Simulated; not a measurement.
# C3H7NO2: the cost of one run

Program: an electronic-structure code. Level of theory: the levels named in each step. These are calculated values, not measurements.

**1. Starting point**

Bond lengths: C1–C2 1.530 Å, C2–N3 1.455 Å, O4–C5 1.146 Å, C5–O6 1.147 Å, C1–H7 1.089 Å, C1–H8 1.087 Å, C1–H9 1.089 Å, C2–H10 1.093 Å, C2–H11 1.093 Å, N3–H12 1.015 Å, N3–H13 1.015 Å. Angles (14 of 16 angles, heavy atoms first): C1–C2–N3 114.4°, O4–C5–O6 173.2°, C1–C2–H10 110.0°, C1–C2–H11 109.7°, N3–C2–H10 107.2°, N3–C2–H11 107.4°, C2–C1–H7 110.4°, C2–C1–H8 110.2°, C2–C1–H9 110.5°, C2–N3–H12 110.1°, C2–N3–H13 110.4°, H10–C2–H11 108.0°, H7–C1–H8 108.6°, H7–C1–H9 108.5°.

Structure file:

```xyz
13

C    -0.7632    2.9372   -0.1477
C    -0.4975    1.5088    0.3303
N    -0.0791    0.5912   -0.7181
O     0.7968   -1.2702    1.2081
C     0.4419   -1.6753    0.1961
O     0.1162   -2.2052   -0.7676
H     0.1316    3.3576   -0.6044
H    -1.0525    3.5664    0.6897
H    -1.5660    2.9509   -0.8836
H     0.2883    1.5098    1.0902
H    -1.4037    1.0968    0.7825
H     0.7633    0.9362   -1.1679
H    -0.7975    0.5168   -1.4313
```

**2. A rough first relaxation, PBE-D4/def2-SVP**

Contents of input.yaml:

```yaml
crystal:
  periodic: [false, false, false]
  atoms:
    - { symbol: C, position_ang: [-0.76319, 2.93723, -0.14774] }
    - { symbol: C, position_ang: [-0.49748, 1.50876, 0.33026] }
    - { symbol: "N", position_ang: [-0.07912, 0.59123, -0.71808] }
    - { symbol: O, position_ang: [0.7968, -1.27017, 1.20809] }
    - { symbol: C, position_ang: [0.44188, -1.67535, 0.19605] }
    - { symbol: O, position_ang: [0.11623, -2.2052, -0.76759] }
    - { symbol: H, position_ang: [0.13162, 3.35759, -0.60439] }
    - { symbol: H, position_ang: [-1.05251, 3.56638, 0.68972] }
    - { symbol: H, position_ang: [-1.56602, 2.95087, -0.88362] }
    - { symbol: H, position_ang: [0.28825, 1.50978, 1.09024] }
    - { symbol: H, position_ang: [-1.40374, 1.09684, 0.78254] }
    - { symbol: H, position_ang: [0.76329, 0.93624, -1.16785] }
    - { symbol: H, position_ang: [-0.79747, 0.51682, -1.43131] }
basis:
  gaussian: { orbitals: def2-SVP }
hamiltonian:
  xc: pbe
  dispersion: d4
relax:
  f_tol: 0.03
  max_steps: 200
```

On the command line:

```console
$ dft run input.yaml --threads 4 --pin off --max-ram 10240MiB --backend cpu --events-out ev --progress --plain --runs-dir out
```

Q: Estimate wall time and peak memory on 4 threads of AMD EPYC 7R43 (Zen 3), shared host.

About 16 s, with a peak of 0.17 GiB.
